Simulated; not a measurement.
**H4N (charge +1): harmonic frequencies at the relaxed geometry**

At which frequencies does H4N (charge +1) vibrate? Wanted for H4N (charge +1): harmonic frequencies at the relaxed geometry. SMILES: [NH4+].

All numbers are computed with an electronic-structure code through its Python package. Level of theory: PBE0/6-31G*.

## Step 1: The structure

Bond lengths: N1–H2 1.027 Å, N1–H3 1.027 Å, N1–H4 1.027 Å, N1–H5 1.027 Å. Angles: H2–N1–H3 109.5°, H2–N1–H4 109.5°, H2–N1–H5 109.5°, H3–N1–H4 109.5°, H3–N1–H5 109.5°, H4–N1–H5 109.5°.

No structure file is read: the coordinates are typed or built in the script.

## Step 2: The script

Input file run_freq.py:

```python
import itertools

import dft
from ase.data import atomic_numbers, covalent_radii
import numpy as np


def main() -> None:
    molecule = (
        dft.Crystal.molecule()
        .atom("N", [0.0, 0.0, 0.0])
        .atom("H", [-0.6699, -0.2749, -0.7279])
        .atom("H", [0.0925, 1.0225, 0.0116])
        .atom("H", [-0.3364, -0.3236, 0.9145])
        .atom("H", [0.9139, -0.4241, -0.1981])
    )

    model = (
        molecule.calculation()
        .basis(gaussian="6-31G*")
        .functional("pbe0")
        .charge(1)
    )
    symbols = [site.symbol for site in molecule.cartesian_sites]
    start = np.array([site.position_ang for site in molecule.cartesian_sites], dtype=float)
    rep = model.relax(force_tolerance=0.003, max_steps=100).run(threads=1).report
    end = np.array(rep["positions_ang"])

    radius = [covalent_radii[atomic_numbers[s]] for s in symbols]
    span = lambda where, i, j: np.linalg.norm(where[i] - where[j])
    bonded = [(i, j) for i, j in itertools.combinations(range(len(symbols)), 2) if min(span(start, i, j), span(end, i, j)) < 1.2 * (radius[i] + radius[j])]
    print("pair        before    after (A)")
    for i, j in bonded:
        print(f"{symbols[i]}{i}-{symbols[j]}{j}".ljust(10), f"{span(start, i, j):8.4f} {span(end, i, j):8.4f}")

    minimum = dft.Crystal.molecule()
    for symbol, place in zip(symbols, end):
        minimum = minimum.atom(symbol, place.tolist())
    vibrating = (
        minimum.calculation()
        .basis(gaussian="6-31G*")
        .functional("pbe0")
        .charge(1)
        .phonons(temperatures=(100, 500, 100))
    )
    vib = vibrating.run(threads=1).report["vibrations"]
    sums = vib["harmonic_sums"]
    modes = [m["omega_inv_cm"] for m in sums["modes_at_gamma"] if m["rigid_motion"] == "no"]
    for number, w in enumerate(modes, start=1):
        print(f"mode {number:2d} {w:9.1f} 1/cm {w / 8065.544 * 1000:8.2f} meV")
    print("imaginary modes:", sum(w < 0 for w in modes), " zero-point energy:", round(sums["zero_point_energy_ev"], 4), "eV")
    print("T (K)   F_vib (eV)   S_vib (meV/K)   C_vib (meV/K)")
    for row in zip(sums["temperatures_k"], sums["vibrational_free_energy_ev"], vib["entropy_ev_per_k"], vib["heat_capacity_ev_per_k"]):
        print(f"{row[0]:6.1f} {row[1]:11.4f} {1000 * row[2]:13.4f} {1000 * row[3]:15.4f}")


if __name__ == "__main__":
    main()
```

## Step 3: The input behind the calls

The package turns the script's settings into the engine's input (first run):

```yaml
crystal:
  periodic: [false, false, false]
  atoms:
    - { symbol: "N", position_ang: [0.0, 0.0, 0.0] }
    - { symbol: H, position_ang: [-0.6699, -0.2749, -0.7279] }
    - { symbol: H, position_ang: [0.0925, 1.0225, 0.0116] }
    - { symbol: H, position_ang: [-0.3364, -0.3236, 0.9145] }
    - { symbol: H, position_ang: [0.9139, -0.4241, -0.1981] }
basis:
  gaussian:
    orbitals: "6-31G*"
hamiltonian:
  xc: pbe0
total_charge: 1.0
relax:
  f_tol: 0.003
  max_steps: 100
```

## Step 4: Launch

Started as:

```sh
$ python run_freq.py
```

The program printed:

```text
pair        before    after (A)
N0-H1        1.0267   1.0269
N0-H2        1.0267   1.0269
N0-H3        1.0267   1.0269
N0-H4        1.0268   1.0269
mode  1    1525.8 1/cm   189.18 meV
mode  2    1525.8 1/cm   189.18 meV
mode  3    1525.9 1/cm   189.18 meV
mode  4    1759.4 1/cm   218.14 meV
mode  5    1759.5 1/cm   218.14 meV
mode  6    3399.4 1/cm   421.47 meV
mode  7    3533.1 1/cm   438.05 meV
mode  8    3533.3 1/cm   438.07 meV
mode  9    3533.3 1/cm   438.08 meV
imaginary modes: 0  zero-point energy: 1.3698 eV
T (K)   F_vib (eV)   S_vib (meV/K)   C_vib (meV/K)
 100.0      1.3698        0.0000          0.0000
 200.0      1.3697        0.0001          0.0006
 300.0      1.3697        0.0018          0.0119
 400.0      1.3692        0.0092          0.0450
 500.0      1.3676        0.0243          0.0931
```

Wall time 8.7 s (1 thread of Arm Neoverse V1, shared host); peak memory 0.16 GiB.

## Step 5: Inputs of later runs

The engine's inputs for the other runs:

Run 2, against run 1:

```diff
@@ -4,5 +4,5 @@
-    - { symbol: "N", position_ang: [0.0, 0.0, 0.0] }
-    - { symbol: H, position_ang: [-0.6699, -0.2749, -0.7279] }
-    - { symbol: H, position_ang: [0.0925, 1.0225, 0.0116] }
-    - { symbol: H, position_ang: [-0.3364, -0.3236, 0.9145] }
-    - { symbol: H, position_ang: [0.9139, -0.4241, -0.1981] }
+    - { symbol: "N", position_ang: [1.181982838552872e-05, -1.130577475436228e-05, 1.0996146478772714e-05] }
+    - { symbol: H, position_ang: [-0.6700007341800513, -0.2749354022874579, -0.7280381984439295] }
+    - { symbol: H, position_ang: [0.09251216416348731, 1.0226671084682166, 0.011589577287219696] }
+    - { symbol: H, position_ang: [-0.33645270296351115, -0.32365850090593606, 0.9146741714411901] }
+    - { symbol: H, position_ang: [0.9140294531516896, -0.4241618995000683, -0.19813654643095907] }
@@ -15,3 +15,5 @@
-relax:
-  f_tol: 0.003
-  max_steps: 100
+phonons:
+  temperatures:
+    t_min: 100.0
+    t_max: 500.0
+    t_step: 100.0
```

## Step 6: The engine's runs

The 2 runs, in the order started:

```csv
run,kind of run,energy from run 1 (eV),SCF cycles in all,CPU time (s)
1,relaxation,0.0000,26,0.95
2,phonons,0.0000,190,7.2
```

## Step 7: The relaxation of run 1, step by step

Step by step:

| step | energy from step 1 (eV) | largest force component (eV/Å) |
| --- | --- | --- |
| 1 | 0.0000 | 0.0100 |
| 2 | 0.0000 | 0.0025 |

Step 1 is the start.

Before: Bond lengths: N1–H2 1.027 Å, N1–H3 1.027 Å, N1–H4 1.027 Å, N1–H5 1.027 Å. Angles: H2–N1–H3 109.5°, H2–N1–H4 109.5°, H2–N1–H5 109.5°, H3–N1–H4 109.5°, H3–N1–H5 109.5°, H4–N1–H5 109.5°.

After: Bond lengths: N1–H2 1.027 Å, N1–H3 1.027 Å, N1–H4 1.027 Å, N1–H5 1.027 Å. Angles: H2–N1–H3 109.5°, H2–N1–H4 109.5°, H2–N1–H5 109.5°, H3–N1–H4 109.5°, H3–N1–H5 109.5°, H4–N1–H5 109.5°.

## Step 8: Vibrations

Frequencies (cm⁻¹; negative: imaginary): 1526, 1526, 1526, 1759, 1759, 3399, 3533, 3533, 3533.

## Step 9: Results

```
                             quantity        value
                        runs compared            2
     moves of the relaxation of run 1            1
               energy gained in run 1     0.000 eV
last largest force component of run 1  0.0025 eV/Å
                    highest frequency    3533 cm⁻¹
                      imaginary modes            0
                    zero-point energy     1.370 eV
```

**Reading.** In CPU time, run 2 (phonons) cost about 7.6 times as much as run 1 (relaxation). Run 1: After 1 move the largest shift is 0.000 Å. The start was already close to the minimum. All frequencies are real, so the geometry is a minimum. The values are harmonic; measured fundamentals also hold anharmonic shifts, mostly downward for stretches. The frequencies are harmonic and unscaled, in a modest basis.
